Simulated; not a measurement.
Pulling on the O3–H5 bond in CH2O2 (SMILES O=CO) (multiplicity 1 held, fragments rigid). Energies count from the point at 0.972 Å.
Geometry at that point (charge 0, multiplicity 1):
| atom | x (Å) | y (Å) | z (Å) |
|---|---|---|---|
| O | -0.6135 | 0.9760 | 0.1578 |
| C | -0.3736 | -0.1900 | 0.0351 |
| O | 0.8480 | -0.7119 | -0.1686 |
| H | -1.1167 | -0.9967 | 0.0714 |
| H | 1.4829 | 0.0235 | -0.1960 |

R- and RO- levels are restricted; in cc, def2 and unpolarised 6-31G sets they are followed outwards from rest. Active spaces are followed from a long bond inwards. Curves can end on different states.

Frozen-core correlation.

The values were computed with an electronic-structure code. Each number belongs to the level named beside it.

Energies in eV.

| R (Å) | R-MP2/cc-pVDZ | R-CCSDT(Q)/cc-pVDZ | FIC-MRCISD on CASSCF(4,3)/cc-pVDZ | FIC-MRCISD+Q on CASSCF(4,3)/cc-pVDZ |
|---|---|---|---|---|
| 0.778 | 1.57 | 1.57 | 1.54 | 1.56 |
| 0.875 | 0.31 | 0.31 | 0.30 | 0.30 |
| 0.972 | 0.00 | 0.00 | 0.00 | 0.00 |
| 1.069 | 0.18 | 0.18 | 0.19 | 0.19 |
| 1.166 | 0.61 | 0.60 | 0.63 | 0.62 |
| 1.312 | 1.44 | 1.39 | 1.45 | 1.43 |
| 1.458 | 2.29 | 2.20 | 2.27 | 2.25 |
| 1.701 | 3.55 | 3.31 | 3.40 | 3.39 |
| 1.944 | 4.51 | 4.07 | 4.13 | 4.15 |
| 2.235 | 5.30 | 4.56 | 4.59 | 4.62 |
| 2.624 | 5.82 | 4.78 | 4.80 | 4.84 |
| 3.110 | 5.80 | 4.83 | 4.87 | 4.91 |

Doubts at one or more of the structures used: a restricted determinant that unrestricted orbitals would lower (R-MP2/cc-pVDZ, R-CCSDT(Q)/cc-pVDZ); other coupled-cluster roots lie near (R-CCSDT(Q)/cc-pVDZ); T1 above 0.05 (R-CCSDT(Q)/cc-pVDZ); active orbitals that take no part (FIC-MRCISD on CASSCF(4,3)/cc-pVDZ, FIC-MRCISD+Q on CASSCF(4,3)/cc-pVDZ).
